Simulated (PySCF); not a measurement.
Structure problem from calculated spectra and properties.

Formula: C3H7O2P.

| Item | Value |
| --- | --- |
| UV, first state | lowest singlet excitation: 5.67 eV (219 nm, f = 0.029) [TDDFT PBE0/def2-SVPD] |
| Triplet | lowest triplet excitation (Tamm–Dancoff): 4.32 eV [TDA PBE0/def2-SVPD] |
| Polarisability | 67.9 au [PBE0/def2-SVPD] |
| XPS | P2p3/2 138.0, C1s 290.8, C1s 290.9, C1s 292.3, O1s 536.5, O1s 539.0, P1s 2152.0 eV [ΔSCF SCAN, pcX-2 on the ionised atom, pcseg-1 elsewhere, spin-free X2C, 2p3/2 from a spin–orbit splitting computed afterwards within the 2p shell] |
| NMR, other nuclei | isotropic shieldings of nuclei other than C and H, by class: 296 (1 O), 341 (1 O), 334 (1 P) ppm [GIAO PBE0/pcSseg-1] |
| 13C NMR | chemical shifts (computed TMS as zero) by class: 147.4 (1 C), 137.3 (1 C), 65.6 (1 C) ppm [GIAO PBE0/pcSseg-1] |
| Rotational structure | rotational constants A, B, C: 4.204, 2.175, 1.899 GHz [GFN2-xTB] |
| 1H NMR | chemical shifts (computed TMS as zero) by class: 7.32 (1 H), 6.98 (1 H), 6.87 (1 H), 6.15 (1 H), 4.34 (1 H), 3.85 (1 H), 2.01 (1 H) ppm [GIAO PBE0/pcSseg-1] |

The electronic properties come from PySCF, for the isolated species, density fitting. Levels stand in brackets. Isolated species at its GFN2-xTB geometry (one conformer only). Each NMR value is the plain mean over a class of atoms that symmetry, rotation or inversion makes alike.

Task: Give a SMILES that accounts for the data.

Result: Numbering: `[CH2:1]=[CH:2][P@H:3](=[O:4])[CH2:5][OH:6]`. 3 carbons fall into 3 classes; from least to most shielded: terminal =CH2 carbon [C1] (147.4 ppm), alkene CH carbon [C2] (137.3 ppm), carbinol carbon (C–OH) [C5] (65.6 ppm). Hydrogen classes from least to most shielded: 1 H on a phosphoryl phosphorus, P3 (7.32 ppm), 1 H on a terminal =CH2 carbon, C1 (6.98 ppm), 1 H on a terminal =CH2 carbon, C1 (6.87 ppm), 1 H on an alkene CH carbon, C2 (6.15 ppm), 1 H on a carbinol carbon (C–OH), C5 (4.34 ppm), 1 H on a carbinol carbon (C–OH), C5 (3.85 ppm), 1 H on an alcohol oxygen, O6 (2.01 ppm). The other shieldings belong to: 296 ppm, phosphoryl oxygen [O4]; 341 ppm, alcohol oxygen [O6]; 334 ppm, phosphoryl phosphorus [P3]. The core levels belong to: P2p3/2 138.0 eV, phosphoryl phosphorus [P3]; C1s 290.8 eV, alkene CH carbon [C2]; C1s 290.9 eV, terminal =CH2 carbon [C1]; C1s 292.3 eV, carbinol carbon (C–OH) [C5]; O1s 536.5 eV, phosphoryl oxygen [O4]; O1s 539.0 eV, alcohol oxygen [O6]; P1s 2152.0 eV, phosphoryl phosphorus [P3]. S1 is mainly HOMO→LUMO (weight 0.90); the largest Löwdin shares of the orbital it empties are 0.27 on the phosphoryl oxygen, 0.27 on the alcohol oxygen, 0.17 on the carbinol carbon (C–OH) and 0.13 on the phosphoryl phosphorus, of the orbital it fills 0.38 on the terminal =CH2 carbon, 0.30 on the alkene CH carbon, 0.09 on the phosphoryl phosphorus and 0.06 on a vinylic hydrogen. The optimised geometry has point group C1 and is an asymmetric top. Structure: `C=C[P@H](=O)CO`. Computed isomers that give other values at the same levels: `COC(=O)PC` (13C chemical shifts (computed TMS as zero) by class: 186.0 (1 C), 53.4 (1 C), 6.7 (1 C) ppm). The assignments are read from this structure; whether some other isomer fits the data as well wasn't checked. The mirror image fits equally.

Shape of the structure used: `[CH2:1]=[CH:2][P@H:3](=[O:4])[CH2:5][OH:6]`: C1–C2–P3–O4 3°, C2–P3–C5–O6 77°, H–O6–C5–P3 47°.

Time and hardware: 4 timed runs behind this (inputs of 13 atoms) took 16 s to 3.3 min of wall time each, on one thread of Arm Neoverse V2 (where recorded). For example: PBE0/pcSseg-1 NMR shielding (2 runs), 16 to 19 s each; TDDFT PBE0/def2-SVPD, 58 s. Each time covers all that its run computed. Some hosts were shared with other jobs.
